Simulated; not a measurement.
Related cells compared by their volume per atom.

Cell A: La (P6₃/mmc), 4 atoms in the cell, k-point mesh 18×18×6 on the run's own vectors.
```
CELL_PARAMETERS angstrom
      3.76956     0.00000     0.00000
     -1.88478     3.26454     0.00000
      0.00000     0.00000    12.11899
ATOMIC_POSITIONS crystal
  La 0.00000 0.00000 0.00000
  La 0.00000 0.00000 0.50000
  La 0.33333 0.66667 0.25000
  La 0.66667 0.33333 0.75000
```

Cell B: La (diamond, Fd-3m), 2 atoms in the cell; this is a structure built by hand that this text hasn't matched to a measured one, k-point mesh 14×14×14 on the run's own vectors.
```
CELL_PARAMETERS angstrom
      0.00000     3.34409     3.34409
      3.34409     0.00000     3.34409
      3.34409     3.34409     0.00000
ATOMIC_POSITIONS crystal
  La 0.00000 0.00000 0.00000
  La 0.25000 0.25000 0.25000
```

Plane-wave PAW calculations with the program, its default PAW set. Each column's cells are at rest at that level. Cells are local rest points, mostly with their start's symmetry. The meshes named are those of the closing points.

Values (Å³):

```json
[
 {"system": "A", "PBE": "37.28", "r2SCAN (own geometry)": "37.40"},
 {"system": "B", "PBE": "37.40", "r2SCAN (own geometry)": "36.94"}
]
```

With PBE the value of B exceeds that of A by 0.12 Å³. With r2SCAN (own geometry) the value of A exceeds that of B by 0.46 Å³.
